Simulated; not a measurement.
Input file:

```yaml
crystal:
  periodic: [false, false, false]
  atoms:
    - {symbol: B, position_ang: [0.000000, -0.717740, 1.080601]}
    - {symbol: Si, position_ang: [0.000000, -0.007888, -0.777449]}
    - {symbol: B, position_ang: [0.000000, 0.884552, 0.923210]}
    - {symbol: H, position_ang: [0.000000, -1.569398, 0.170474]}
basis:
  gaussian: {orbitals: "6-31G*"}
magnetization: {spin_polarized: false, initial_magnetization: 3}
correlation: {active_space: {ras: {orbitals: [11, 3, 37], electrons: 22, max_holes: 2, max_particles: 2}, fixed_orbitals: true}}
accuracy: high
```

```sh
$ dft run in.yaml --threads 1 --pin off --events-out ev --progress --plain --max-ram 2393MiB
```

**Question.** One thing in this input was set wrong on purpose, beside settings that are merely unusual. What is the gravest fault, and what does the program do?

**Answer.** Electron count of the space is wrong. How the run ends: stopped by an error.
```
1086 factors; integrals over basis functions are off by at most 3.7e-9 eV
mean field evaluation 1: about -9212.4878 eV, gradient 1.1e1 eV
mean field evaluation 2: about -9212.5416 eV, gradient 1.1e1 eV
mean field evaluation 4: about -9214.1679 eV, gradient 3.9e0 eV
mean field evaluation 8: about -9214.3593 eV, gradient 6.9e-1 eV
mean field evaluation 16: about -9214.3882 eV, gradient 2.1e-4 eV
mean field evaluation 32: about -9213.9020 eV, gradient 6.6e-8 eV
mean field evaluation 64: about -9211.4807 eV, gradient 1.2e1 eV
mean field -9214.38816869 eV, -338.6225194629 hartree, gradient 3.4e-8 eV, S^2 3.750000; 7 other end points of the search recorded, 0 dependent functions left out
reference -9214.38816869 eV, -338.6225194629 hartree; 14, 11 occupied and 37, 40 virtual orbitals, 1086 factors
Error: 22 electrons in 51 orbitals form no window around the highest filled level of the reference
```

Cost: the calculation behind this (4 atoms in its input) lasted 1.5 s of wall time on one thread of Arm Neoverse V1. The host was shared with other jobs. The program was a development build.
